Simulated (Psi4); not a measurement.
**[PHF3]+ (SMILES F[PH+](F)F): TPSSh/def2-SVPD**

Aim: the vertical electron affinity of [PHF3]+ at TPSSh/def2-SVPD, from 2 runs. 

Program for the calculation: Psi4 1.11.

4 further runs of the same task are left out: 1 that didn't finish, 3 set aside as unsound or not needed.

## Step 1: Starting point

[PHF3]+: 5 atoms, total charge +1, spin state singlet. As SMILES, `F[PH+](F)F`. The shape is that of a GFN2-xTB optimisation.

Bond lengths: F1–P2 1.523 Å, P2–F3 1.524 Å, P2–F4 1.524 Å, P2–H5 1.373 Å. Angles: F1–P2–F3 103.7°, F1–P2–F4 103.7°, F3–P2–F4 103.7°, F1–P2–H5 114.8°, F3–P2–H5 114.7°, F4–P2–H5 114.8°.

## Step 2: Energy and forces at TPSSh/def2-SVPD

input.in

```
memory 1600 MB

molecule {
  1 1
  F
  P 1 1.523485
  F 2 1.523947 1 103.67634
  F 2 1.523574 1 103.65335 3 108.03791
  H 2 1.373408 1 114.83051 4 126.03905
  symmetry c1
}

set {
  basis                def2-SVPD
  puream               true
  e_convergence        1e-09
  d_convergence        1e-08
  scf_type             pk
  dft_radial_points    99
  dft_spherical_points 590
}

gradient("tpssh")
print_variables()
```

Started as:

```console
$ psi4 input.in input.out -n 1
```

input.out:

```text
[...]
  Running in c1 symmetry.
[...]
  Nuclear repulsion =  205.959242418554453
[...]
  Multiplicity = 1
[...]
  Nalpha       = 21
  Nbeta        = 21
[...]
    Number of basis functions: 101
[...]
   @RKS iter   1:  -640.80600344293430    5.51166e-01   5.25086e-03 ADIIS/DIIS
[...]
   @RKS iter   9:  -640.90209050594808   -2.56932e-11   4.13705e-09 DIIS
[...]
    Orbital Energies [Eh]
    ---------------------
    Doubly Occupied:
       1A    -77.455290     2A    -24.950686     3A    -24.950632
       4A    -24.950483     5A     -6.995286     6A     -5.152464
       7A     -5.152459     8A     -5.146922     9A     -1.548067
      10A     -1.491560    11A     -1.491402    12A     -0.960907
      13A     -0.843092    14A     -0.835386    15A     -0.835342
      16A     -0.755975    17A     -0.755904    18A     -0.720849
      19A     -0.720700    20A     -0.720600    21A     -0.701702
[...]
  @RKS Final Energy:  -640.90209050594808
   => Energetics <=
    Nuclear Repulsion Energy =            205.9592424185544530
    One-Electron Energy =               -1285.7055892387729727
    Two-Electron Energy =                 488.3142455840553566
    DFT Exchange-Correlation Energy =     -49.4699892697847332
    Empirical Dispersion Energy =           0.0000000000000000
    VV10 Nonlocal Energy =                  0.0000000000000000
    Total Energy =                       -640.9020905059479674
[...]
 Multipole Moments:
 ------------------------------------------------------------------------------------
     Multipole            Electronic (a.u.)      Nuclear  (a.u.)        Total (a.u.)
 ------------------------------------------------------------------------------------
 L = 1.  Multiply by 2.5417464519 to convert [e a0] to [Debye]
 Dipole X            :          0.4215289           -1.4609830           -1.0394542
 Dipole Y            :         -0.3039833            1.0592912            0.7553080
 Dipole Z            :         -0.2413915            0.8344970            0.5931055
 Magnitude           :                                                    1.4151782
[...]
  -Total Gradient:
     Atom            X                  Y                   Z
    ------   -----------------  -----------------  -----------------
       1        0.011745566768    -0.008521297697     0.012423697990
       2       -0.026966971335     0.019972428541     0.015217186297
       3        0.011674634367     0.009698734682    -0.011103065708
       4       -0.005870271603    -0.014253598828    -0.011228782184
       5        0.009377259409    -0.006876800968    -0.005329212761
[...]
```

Run time: 23 s. Hardware: 1 thread of AMD EPYC 9R45 (Zen 5), shared host; peak memory 0.73 GiB.

## Step 3: Doublet neutral PHF3, same level

input.dat

```
memory 1.6 GB

molecule geom {
  0 2
  F     -0.656630    -0.057650     1.326690
  P      0.069480     0.083300    -0.005190
  F      0.694150    -1.289710    -0.222090
  F     -1.059590     0.131070    -1.027050
  H      0.952580     1.133000    -0.072370
  symmetry c1
  no_reorient
  no_com
}

set reference uks
set puream true
set e_convergence 1e-09
set d_convergence 1e-08
set scf_type pk
set dft_radial_points 99
set dft_spherical_points 590
set maxiter 200

energy_value, wavefunction = gradient('tpssh/def2-SVPD', return_wfn=True)
oeprop(wavefunction, 'MAYER_INDICES', 'MULLIKEN_CHARGES', 'WIBERG_LOWDIN_INDICES')
```

Started as:

```console
$ psi4 input.dat output.dat -n 1
```

output.dat, shortened:

```text
[...]
  Running in c1 symmetry.
[...]
  Nuclear repulsion =  205.959217613234301
[...]
  Multiplicity = 2
[...]
  Nalpha       = 22
  Nbeta        = 21
[...]
    Number of basis functions: 101
[...]
   @UKS iter   1:  -640.99818127222659    3.58988e-01   5.25794e-03 DIIS/ADIIS
[...]
   @UKS iter  18:  -641.08692822043929   -7.50333e-12   6.16815e-09 DIIS
[...]
   @S^2 Observed:                7.535335796E-01
[...]
  @UKS Final Energy:  -641.08692822043929
   => Energetics <=
    Nuclear Repulsion Energy =            205.9592176132343013
    One-Electron Energy =               -1297.5902541777945771
    Two-Electron Energy =                 500.3160625451853321
    DFT Exchange-Correlation Energy =     -49.7719542010644318
    Empirical Dispersion Energy =           0.0000000000000000
    VV10 Nonlocal Energy =                  0.0000000000000000
    Total Energy =                       -641.0869282204392903
[...]
 Multipole Moments:
 ------------------------------------------------------------------------------------
     Multipole            Electronic (a.u.)      Nuclear  (a.u.)        Total (a.u.)
 ------------------------------------------------------------------------------------
 L = 1.  Multiply by 2.5417464519 to convert [e a0] to [Debye]
 Dipole X            :         13.5809105          -13.6133035           -0.0323930
 Dipole Y            :         16.4225532          -16.1838224            0.2387308
 Dipole Z            :         -1.0099418            1.0350597            0.0251179
 Magnitude           :                                                    0.2422243
[...]
  -Total Gradient:
     Atom            X                  Y                   Z
    ------   -----------------  -----------------  -----------------
       1        0.067708191710     0.009841221044    -0.048772154443
       2       -0.126039999885    -0.063279400047     0.016686861622
       3       -0.019774521876     0.050363957562     0.007351085005
       4        0.080130888113     0.003840762361     0.024446502854
       5       -0.002008417396    -0.000742799782     0.000322501496
[...]
  Mulliken Charges: (a.u.)
   Center  Symbol    Alpha    Beta     Spin     Total
       1     F     4.76008  4.71994  0.04015 -0.48002
       2     P     7.34713  6.42480  0.92232  1.22807
       3     F     4.75069  4.73156  0.01913 -0.48225
       4     F     4.76011  4.72001  0.04011 -0.48012
[...]
```

Wall time 71 s (1 thread of AMD EPYC 9R45 (Zen 5), shared host); peak memory 0.75 GiB.

## Step 4: Summary of results

Level: TPSSh/def2-SVPD.

| quantity | value |
| --- | --- |
| singlet [PHF3]+: total energy | -640.90209 Eh |
| singlet [PHF3]+: HOMO energy | -19.09 eV |
| singlet [PHF3]+: LUMO energy | -7.94 eV |
| singlet [PHF3]+: HOMO–LUMO gap | 11.16 eV |
| singlet [PHF3]+: largest force on an atom | 1.895 eV/Å |
| doublet neutral PHF3: total energy | -641.08693 Eh |
| doublet neutral PHF3: dipole moment | 0.62 D |
| doublet neutral PHF3: HOMO energy (highest over α and β) | -2.08 eV |
| doublet neutral PHF3: LUMO energy (lowest over α and β) | -0.87 eV |
| doublet neutral PHF3: ⟨S²⟩ | 0.754 |
| doublet neutral PHF3: largest force on an atom | 7.303 eV/Å |
| vertical electron affinity (to the doublet neutral) | 5.030 eV |

At fixed nuclei the extra electron is bound by 5.03 eV (485 kJ/mol). The largest force (singlet [PHF3]+) is 1.89 eV/Å: the shape isn't a stationary point for this species at this level. Mulliken charges (doublet neutral PHF3) run from -0.48 on F3 to +1.23 on P2; in a basis this large or diffuse they mean little.
